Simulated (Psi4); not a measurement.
# CH4FSi (SMILES C[SiH]F): UM06-2X/aug-cc-pVDZ

What is the vertical electron affinity of CH4FSi at UM06-2X/aug-cc-pVDZ? The job is set up through a QCSchema input.

The results are computed with Psi4 1.11.

2 further runs of the same task are left out: 2 set aside as unsound or not needed. Runs told in other sessions of the task aren't counted.

### 1 The structure to begin with

CH4FSi has 7 atoms, charge 0, and is taken as a doublet. SMILES: `C[SiH]F`. The coordinates come from a PBE0-D4/def2-TZVP relaxation.

Bond lengths: C1–Si2 1.864 Å, Si2–F3 1.609 Å, C1–H4 1.091 Å, C1–H5 1.093 Å, C1–H6 1.094 Å, Si2–H7 1.494 Å. Angles: C1–Si2–F3 108.7°, C1–Si2–H7 111.7°, F3–Si2–H7 106.7°, Si2–C1–H4 111.5°, Si2–C1–H5 109.9°, Si2–C1–H6 110.0°, H4–C1–H5 108.4°, H4–C1–H6 108.5°, H5–C1–H6 108.5°.

### 2 Energy and forces at UM06-2X/aug-cc-pVDZ

File ch4fsi.json:

```json
{
  "schema_name": "qcschema_input",
  "schema_version": 1,
  "molecule": {
    "schema_name": "qcschema_molecule",
    "schema_version": 2,
    "symbols": ["C", "Si", "F", "H", "H", "H", "H"],
    "geometry": [-1.23493602, 0.73604833, -0.56313839, 1.73363475, -1.12268629, -0.19672049, 1.21074753, -3.42569552, 1.71889488, -2.73046528, -0.39268509, -1.42504247, -0.88854922, 2.38275567, -1.76065783, -1.89104893, 1.3951848, 1.28425787, 3.80080615, 0.4270781, 0.94240642],
    "molecular_charge": 0,
    "molecular_multiplicity": 2,
    "fix_symmetry": "c1",
    "fix_com": true,
    "fix_orientation": true
  },
  "driver": "gradient",
  "model": {
    "method": "m06-2x",
    "basis": "aug-cc-pVDZ"
  },
  "keywords": {
    "reference": "uks",
    "puream": true,
    "e_convergence": 1e-09,
    "d_convergence": 1e-08,
    "scf_type": "pk",
    "dft_radial_points": 99,
    "dft_spherical_points": 590,
    "maxiter": 100,
    "scf_properties": ["WIBERG_LOWDIN_INDICES", "DIPOLE", "MAYER_INDICES"]
  }
}
```

Launch:

```bash
$ psi4 --qcschema ch4fsi.json -n 1 --memory 2200MB
```

stdout:

```text
[...]
  Running in c1 symmetry.
[...]
  Nuclear repulsion =  106.882452003914793
[...]
  Multiplicity = 2
[...]
  Nalpha       = 17
  Nbeta        = 16
[...]
    Number of basis functions: 109
[...]
   @UKS iter   1:  -429.56833449569649   -4.11756e-01   6.22112e-03 DIIS/ADIIS
[...]
   @UKS iter  12:  -429.79042512778364   -9.72022e-12   5.85639e-09 DIIS
[...]
   @S^2 Observed:                7.521383430E-01
[...]
    Orbital Energies [Eh]
    ---------------------
    Alpha Occupied:
       1A    -67.078119     2A    -25.253676     3A    -10.543923
       4A     -5.600428     5A     -3.912358     6A     -3.908637
       7A     -3.905956     8A     -1.329278     9A     -0.806753
      10A     -0.631654    11A     -0.540252    12A     -0.535809
      13A     -0.505817    14A     -0.483359    15A     -0.472019
      16A     -0.390707    17A     -0.257637
    Alpha Virtual:
      18A     -0.002957    19A      0.010223    20A      0.015130
      21A      0.019925    22A      0.039500    23A      0.043652
      24A      0.049371    25A      0.081091    26A      0.089211
[...]
  @UKS Final Energy:  -429.79042512778364
   => Energetics <=
    Nuclear Repulsion Energy =            106.8824520039147927
    One-Electron Energy =                -806.4615799016700066
    Two-Electron Energy =                 288.0299856997626193
    DFT Exchange-Correlation Energy =     -18.2412829297910015
    Empirical Dispersion Energy =           0.0000000000000000
    VV10 Nonlocal Energy =                  0.0000000000000000
    Total Energy =                       -429.7904251277836352
  UHF NO Occupations:
  HONO-2 :   15  A 1.9998597
  HONO-1 :   16  A 1.9992726
[...]
 Multipole Moments:
 ------------------------------------------------------------------------------------
     Multipole            Electronic (a.u.)      Nuclear  (a.u.)        Total (a.u.)
 ------------------------------------------------------------------------------------
 L = 1.  Multiply by 2.5417464519 to convert [e a0] to [Debye]
 Dipole X            :        -26.2598731           26.0487409           -0.2111322
 Dipole Y            :         38.8845768          -38.3202443            0.5643326
 Dipole Z            :         -8.7227990            8.3781007           -0.3446983
 Magnitude           :                                                    0.6941649
[...]
  -Total Gradient:
     Atom            X                  Y                   Z
    ------   -----------------  -----------------  -----------------
       1        0.001320955254    -0.000876447353    -0.000101413492
       2       -0.008495689186    -0.018759101531     0.018211146585
       3        0.005129230899     0.021077970380    -0.018054765831
       4        0.002200374747     0.001885261322     0.001362658988
       5       -0.000506060393    -0.002352880239     0.001681451379
       6        0.000808348482    -0.000868627482    -0.002700439055
       7       -0.000479519888    -0.000364387436    -0.000421719193
[...]
```

The result, in JSON:

```text
{
 "driver": "gradient",
 "model": {
  "method": "m06-2x",
  "basis": "aug-cc-pVDZ"
 },
 "success": true,
 "return_result": [0.0013209552542996217, -0.0008764473532431351, -0.00010141349200952238, -0.008495689185985308, -0.018759101530615177, 0.018211146584855134, 0.0051292308989873865, 0.021077970379715427, -0.018054765830825756, 0.002200374747025939, 0.0018852613221697068, 0.0013626589880078484, -0.0005060603928185555, -0.0023528802387099007, 0.00168145137876273, 0.0008083484821849833, -0.0008686274819616133, -0.002700439054787264, -0.000479519887960439, -0.000364387435891754, -0.00042171919315971487],
 "properties": {
  "calcinfo_nbasis": 109,
  "calcinfo_nmo": 109,
  "calcinfo_nalpha": 17,
  "calcinfo_nbeta": 16,
  "calcinfo_natom": 7,
  "nuclear_repulsion_energy": 106.88245200391479,
  "return_energy": -429.79042512778364,
  "return_gradient": [0.0013209552542996217, -0.0008764473532431351, -0.00010141349200952238, -0.008495689185985308, -0.018759101530615177, 0.018211146584855134, 0.0051292308989873865, 0.021077970379715427, -0.018054765830825756, 0.002200374747025939, 0.0018852613221697068, 0.0013626589880078484, -0.0005060603928185555, -0.0023528802387099007, 0.00168145137876273, 0.0008083484821849833, -0.0008686274819616133, -0.002700439054787264, -0.000479519887960439, -0.000364387435891754, -0.00042171919315971487],
  "scf_one_electron_energy": -806.46157990167,
  "scf_two_electron_energy": 288.0299856997626,
  "scf_xc_energy": -18.241282929791,
  "scf_dipole_moment": [-0.21113218712653037, 0.5643325659378888, -0.34469825204466176],
  "scf_total_energy": -429.79042512778364,
  "scf_total_gradient": [0.0013209552542996217, -0.0008764473532431351, -0.00010141349200952238, -0.008495689185985308, -0.018759101530615177, 0.018211146584855134, 0.0051292308989873865, 0.021077970379715427, -0.018054765830825756, 0.002200374747025939, 0.0018852613221697068, 0.0013626589880078484, -0.0005060603928185555, -0.0023528802387099007, 0.00168145137876273, 0.0008083484821849833, -0.0008686274819616133, -0.002700439054787264, -0.000479519887960439, -0.000364387435891754, -0.00042171919315971487],
  "scf_iterations": 12
 }
}
```

Run time: 65 s. Hardware: 1 thread of AMD EPYC 9R45 (Zen 5), shared host; peak memory 1.1 GiB.

### 3 The singlet anion at the same level

File ch4fsi.json:

```json
{
 "schema_name": "qcschema_input",
 "schema_version": 1,
 "molecule": {
  "schema_name": "qcschema_molecule",
  "schema_version": 2,
  "symbols": ["C", "Si", "F", "H", "H", "H", "H"],
  "geometry": [-1.23493602, 0.73604833, -0.56313839, 1.73363475, -1.12268629, -0.19672049, 1.21074753, -3.42569552, 1.71889488, -2.73046528, -0.39268509, -1.42504247, -0.88854922, 2.38275567, -1.76065783, -1.89104893, 1.3951848, 1.28425787, 3.80080615, 0.4270781, 0.94240642],
  "molecular_charge": -1,
  "molecular_multiplicity": 1,
  "fix_symmetry": "c1"
 },
 "driver": "gradient",
 "model": {
  "method": "m06-2x",
  "basis": "aug-cc-pVDZ"
 },
 "keywords": {
  "puream": true,
  "e_convergence": 1e-09,
  "d_convergence": 1e-08,
  "scf_type": "pk",
  "dft_radial_points": 99,
  "dft_spherical_points": 590
 }
}
```

Launch:

```bash
$ psi4 --qcschema ch4fsi.json -n 1 --memory 2200MB
```

stdout:

```text
[...]
  Running in c1 symmetry.
[...]
  Nuclear repulsion =  106.882452003914793
[...]
  Multiplicity = 1
[...]
  Nalpha       = 17
  Nbeta        = 17
[...]
    Number of basis functions: 109
[...]
   @RKS iter   1:  -429.49142388265977   -3.34845e-01   6.94864e-03 DIIS/ADIIS
[...]
   @RKS iter  13:  -429.81078501545068   -1.68825e-11   5.38943e-09 DIIS
[...]
    Orbital Energies [Eh]
    ---------------------
    Doubly Occupied:
       1A    -66.824343     2A    -25.045942     3A    -10.354778
       4A     -5.349296     5A     -3.658981     6A     -3.656268
       7A     -3.654851     8A     -1.123340     9A     -0.616103
      10A     -0.419682    11A     -0.335464    12A     -0.331011
      13A     -0.302090    14A     -0.295481    15A     -0.275172
      16A     -0.181781    17A      0.011800
[...]
  @RKS Final Energy:  -429.81078501545068
   => Energetics <=
    Nuclear Repulsion Energy =            106.8824520039147927
    One-Electron Energy =                -813.5511858794500313
    Two-Electron Energy =                 295.2092501635478357
    DFT Exchange-Correlation Energy =     -18.3513013034632237
    Empirical Dispersion Energy =           0.0000000000000000
    VV10 Nonlocal Energy =                  0.0000000000000000
    Total Energy =                       -429.8107850154506764
[...]
 Multipole Moments:
 ------------------------------------------------------------------------------------
     Multipole            Electronic (a.u.)      Nuclear  (a.u.)        Total (a.u.)
 ------------------------------------------------------------------------------------
 L = 1.  Multiply by 2.5417464519 to convert [e a0] to [Debye]
 Dipole X            :          1.6796289           -2.7379416           -1.0583127
 Dipole Y            :         -5.1581069            5.5794419            0.4213350
 Dipole Z            :          3.0346045           -1.7976209            1.2369835
 Magnitude           :                                                    1.6815699
[...]
  -Total Gradient:
     Atom            X                  Y                   Z
    ------   -----------------  -----------------  -----------------
       1        0.013115586980    -0.012011098324    -0.018682131966
       2       -0.039707632392    -0.003365790850     0.089427806167
       3        0.016203742836     0.034023105917    -0.049925795220
       4       -0.000119144822     0.002691872760     0.001825874235
       5       -0.002203780323    -0.002146365603     0.002492675395
       6        0.010009649503    -0.006584298521    -0.005799384370
       7        0.002694028043    -0.012912198074    -0.019386833632
[...]
```

The result, in JSON:

```text
{
 "driver": "gradient",
 "model": {
  "method": "m06-2x",
  "basis": "aug-cc-pVDZ"
 },
 "success": true,
 "return_result": [0.013115586980350813, -0.012011098324281308, -0.018682131966057915, -0.03970763239224685, -0.003365790850029148, 0.08942780616743663, 0.01620374283623826, 0.034023105916988663, -0.04992579521975775, -0.0001191448220214178, 0.002691872760482352, 0.0018258742351720848, -0.0022037803226353375, -0.0021463656030798056, 0.0024926753945310465, 0.010009649503483558, -0.006584298521204967, -0.005799384369558368, 0.002694028042725033, -0.012912198074252104, -0.01938683363211483],
 "properties": {
  "calcinfo_nbasis": 109,
  "calcinfo_nmo": 109,
  "calcinfo_nalpha": 17,
  "calcinfo_nbeta": 17,
  "calcinfo_natom": 7,
  "nuclear_repulsion_energy": 106.88245200391479,
  "return_energy": -429.8107850154507,
  "return_gradient": [0.013115586980350813, -0.012011098324281308, -0.018682131966057915, -0.03970763239224685, -0.003365790850029148, 0.08942780616743663, 0.01620374283623826, 0.034023105916988663, -0.04992579521975775, -0.0001191448220214178, 0.002691872760482352, 0.0018258742351720848, -0.0022037803226353375, -0.0021463656030798056, 0.0024926753945310465, 0.010009649503483558, -0.006584298521204967, -0.005799384369558368, 0.002694028042725033, -0.012912198074252104, -0.01938683363211483],
  "scf_one_electron_energy": -813.55118587945,
  "scf_two_electron_energy": 295.20925016354784,
  "scf_xc_energy": -18.351301303463224,
  "scf_dipole_moment": [-1.0583127016495963, 0.42133500967848025, 1.2369835158244262],
  "scf_total_energy": -429.8107850154507,
  "scf_total_gradient": [0.013115586980350813, -0.012011098324281308, -0.018682131966057915, -0.03970763239224685, -0.003365790850029148, 0.08942780616743663, 0.01620374283623826, 0.034023105916988663, -0.04992579521975775, -0.0001191448220214178, 0.002691872760482352, 0.0018258742351720848, -0.0022037803226353375, -0.0021463656030798056, 0.0024926753945310465, 0.010009649503483558, -0.006584298521204967, -0.005799384369558368, 0.002694028042725033, -0.012912198074252104, -0.01938683363211483],
  "scf_iterations": 13
 }
}
```

Run time: 44 s. Hardware: 1 thread of AMD EPYC 9R45 (Zen 5), shared host; peak memory 1.1 GiB.

### 4 What came out

At UM06-2X/aug-cc-pVDZ:

| quantity | value |
| --- | --- |
| doublet CH4FSi: total energy | -429.79043 Eh |
| doublet CH4FSi: dipole moment | 1.76 D |
| doublet CH4FSi: HOMO energy (highest over α and β) | -7.01 eV |
| doublet CH4FSi: LUMO energy (lowest over α and β) | -2.50 eV |
| doublet CH4FSi: ⟨S²⟩ | 0.752 |
| doublet CH4FSi: largest force on an atom | 1.451 eV/Å |
| singlet anion: total energy | -429.81079 Eh |
| singlet anion: HOMO energy | 0.32 eV |
| singlet anion: LUMO energy | 3.09 eV |
| singlet anion: HOMO–LUMO gap (to an unbound level, set by the basis) | 2.76 eV |
| singlet anion: largest force on an atom | 5.034 eV/Å |
| vertical electron affinity (to the singlet anion) | 0.554 eV |

**Reading.** At fixed nuclei the extra electron is bound by 0.55 eV (12.8 kcal/mol). The largest force (doublet CH4FSi) is 1.45 eV/Å: the shape isn't a stationary point for this species at this level. The HOMO (singlet anion) lies at positive energy, 0.32 eV, from the functional's self-interaction, a short basis or an electron that isn't bound; only total energies against the neutral tell.
